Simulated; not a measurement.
System: C2H6N, charge 0, doublet. C2H6N (SMILES C[N]C, doublet).
B3LYP-D3(BJ)/def2-TZVP minimum from the program:
```xyz
9

C     -0.0072    -0.1765     1.1888
N      0.0467     0.6303     0.0038
C     -0.0178    -0.1612    -1.1908
H      0.8224    -0.8999     1.2161
H      0.0434     0.4479     2.0804
H     -0.9339    -0.7700     1.2248
H      0.8114    -0.8842    -1.2349
H      0.0249     0.4745    -2.0748
H     -0.9449    -0.7542    -1.2262
```
Charge 0, spin multiplicity 2.

Atomisation energy term by term, kcal/mol (programs: the program). UHF or UKS for unpaired electrons; spin-orbit terms are left out. Cores are frozen in correlated methods. Rows without X2C or -DK are non-relativistic. CBS(X,Y): correlation extrapolated as X^-3, Hartree-Fock from the larger set. A bracket is a step between two methods taken in the basis named. '+ core + X2C': CCSD(T) terms for core correlation (cc-pwCVTZ) and scalar relativity (cc-pVTZ-DK). Where a partner has so few electrons that a lower coupled-cluster level is exact, that level stands in.

```csv
term,basis,kcal/mol
Hartree-Fock,cc-pVQZ,562.76
CCSD correlation,"CBS(cc-pVTZ,cc-pVQZ)",193.49
(T),"CBS(cc-pVTZ,cc-pVQZ)",10.19
CCSDT(Q) - CCSD(T),cc-pVDZ,0.54
core correlation,cc-pwCVTZ,2.69
scalar relativity,"X2C, cc-pVTZ-DK",-0.56
minus zero-point energy,"B3LYP-D3(BJ)/def2-TZVP, harmonic",-48.19
sum: D0,,720.9
```
